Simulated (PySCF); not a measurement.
One of the candidates below gave these computed data.

All candidates are C3H4N2S.

- Triplet: lowest triplet excitation (Tamm–Dancoff): 3.52 eV [TDA B3LYP/def2-SVPD]
- Valence photoelectron: vertical ionisation energy: 8.18 eV [ΔSCF B3LYP/def2-SVPD]
- NMR, other nuclei: isotropic shieldings of nuclei other than C and H, by class: -26 (1 N), 183 (1 N), 315 (1 S) ppm [GIAO PBE0/pcSseg-1]
- 13C NMR: chemical shifts (computed TMS as zero) by class: 171.0 (1 C), 144.5 (1 C), 113.8 (1 C) ppm [GIAO PBE0/pcSseg-1]
- Rotational structure: rotational constants A, B, C: 5.358, 3.427, 2.093 GHz [PBE0-D3(BJ)/def2-SVP]
- Dipole: 1.72 D [B3LYP/def2-SVPD]
- Polarisability: 68.8 au [B3LYP/def2-SVPD]
- UV, strongest line: among the 10 lowest singlet transitions: S2 at 5.09 eV (243 nm, f = 0.125) [TDDFT B3LYP/def2-SVPD]

Electronic properties: PySCF, gas phase, density fitting. Levels stand in brackets. Isolated species at its PBE0-D3(BJ)/def2-SVP geometry, gas phase. NMR values are class means; diastereotopic atoms form classes of their own.

Task: Which candidate is it?
A. `N#CCC(N)=S`
B. `Nc1nccs1`
C. `Nc1cnsc1`

Result: B. It is `Nc1nccs1`. Numbering: `[NH2:1][c:2]1[n:3][cH:4][cH:5][s:6]1`. Its formula, C3H4N2S, gives 3 degrees of unsaturation: 1 ring and 2 π bonds in the structure found (Kekulé form). 3 carbons fall into 3 classes; from least to most shielded: aromatic carbon bearing nitrogen [C2] (171.0 ppm), aromatic CH next to a ring nitrogen [C4] (144.5 ppm), aromatic CH next to a ring sulfur [C5] (113.8 ppm). The other shieldings belong to: -26 ppm, pyridine-type nitrogen [N3]; 183 ppm, aniline-type nitrogen [N1]; 315 ppm, thiophene-type sulfur [S6]. The first electron is taken from the HOMO, whose largest Löwdin shares are 0.24 on the aromatic CH next to a ring sulfur, 0.21 on the aniline-type nitrogen, 0.16 on the aromatic CH next to a ring nitrogen and 0.11 on the thiophene-type sulfur. By its constants the optimised geometry is an asymmetric top.

The others, at the same levels:
- `N#CCC(N)=S` fails: its computed 13C shifts are 196.0 (1 C), 120.2 (1 C), 32.8 (1 C) ppm, rotational constant A is 8.833 GHz (against 5.358 GHz) and smallest rotational constant is 1.346 GHz (against 2.093 GHz).
- `Nc1cnsc1` fails: its computed 13C shifts are 152.3 (1 C), 147.6 (1 C), 125.3 (1 C) ppm, rotational constant A is 7.534 GHz (against 5.358 GHz) and smallest rotational constant is 1.927 GHz (against 2.093 GHz).

Each candidate is one conformer, not necessarily the lowest. The conformers computed, where there is a choice (atom-mapped SMILES and torsion angles):
- `[NH2:1][c:2]1[n:3][cH:4][cH:5][s:6]1`: H–N1–C2–N3 155°, H–N1–C2–N3 15°
- `[N:1]#[C:2][CH2:3][C:4]([NH2:5])=[S:6]`: C2–C3–C4–N5 -2°, H–N5–C4–C3 180°, H–N5–C4–C3 1°
- `[NH2:1][c:2]1[cH:3][n:4][s:5][cH:6]1`: H–N1–C2–C3 29°, H–N1–C2–C3 161°

Wall-clock times with 10 atoms in the input: PBE0/pcSseg-1 NMR shielding (3 runs), 7.8 to 20 s each; TDDFT B3LYP/def2-SVPD, 31 s; PBE0-D3(BJ)/def2-SVP geometry optimisation (3 runs), 19 to 95 s each. They ran on one thread of Arm Neoverse V1 (where recorded). The times give a sense of scale, and aren't a controlled comparison. Some hosts were shared with other jobs, which can slow a run.
